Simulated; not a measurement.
The gradient vanishes at this geometry of C2H5.

```xyz
7

C      0.8586    -0.1032    -0.0157
C     -0.6126     0.0832    -0.0277
H      1.5252     0.7100     0.2702
H      1.3012    -1.0867    -0.1709
H     -1.0646    -0.1050     0.9686
H     -0.8965     1.1109    -0.3014
H     -1.1113    -0.6093    -0.7232
```
Charge 0, spin multiplicity 2.

Task: Minimum or saddle, according to PBE/def2-TZVP, unrestricted?

Result: Minimum. Harmonic wavenumbers (cm⁻¹): 102, 487, 788, 942, 1059, 1152, 1342, 1414, 1426, 1430, 2881, 2979 (the lowest ones). At this point <S²> = 0.75.
